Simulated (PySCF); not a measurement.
Gas-phase reaction: 2 C₂HF₃ + 2 C₄H₈ (isobutene) ⇌ 6 F + 3 C₄H₆ (butadiene)

Method: PySCF energies (xtb for GFN2) plus ideal-gas RRHO corrections (1 bar). † marks an energy on the PBE0/def2-TZVP geometry and frequencies; other levels use their own. MP2 and CCSD(T) freeze the core. 6-31G* has spherical d functions here. Open shells (unrestricted): F (multiplicity 2, electronic degeneracy 6); the rest are closed-shell singlets. GFN2 has no spin-polarisation term. Spin-orbit splitting is ignored; it lowers the true energy and changes the entropy of F. B3LYP is the form with VWN-RPA correlation. MP2 isn't extrapolated to the basis-set limit; its ΔH°(298 K) is 1851.2 kJ in def2-SVP and 1924.1 kJ in def2-TZVPP. CCSD(T) isn't extrapolated to the basis-set limit. The harmonic model lacks anharmonicity and excited electronic states, which grow with temperature; levels with a mode under 35 cm⁻¹ are left out. Internal rotation in C₄H₈ (isobutene), C₄H₆ (butadiene) is treated as a harmonic vibration of one conformer, which makes the entropy rough.

```
level               ΔE electronic, kJ  ΔH°(298 K), kJ  ΔS°(298 K), J/K  ΔG°(1600 K), kJ
------------------  -----------------  --------------  ---------------  ---------------
B3LYP/def2-TZVP†                 1835            1805              630              767
BLYP/def2-TZVP†                  1883            1853              630              815
CCSD(T)/def2-SVP†                1748            1718              630              680
GFN2-xTB                         1941            1910              615              899
HF/6-31G*                        1099            1065              636               14
MP2/def2-SVP†                    1882            1851              630              814
PBE/def2-SVP                     2118            2089              626             1060
PBE0/def2-QZVP†                  1887            1856              630              818
r2SCAN/def2-TZVP†                1905            1875              630              837
LDA/def2-TZVP†                   2518            2487              630             1450
ωB97X-V/def2-TZVP†               1925            1894              630              856
```
ΔH° is lowest at HF/6-31G* and highest at LDA/def2-TZVP†. No reference value is set beside these.
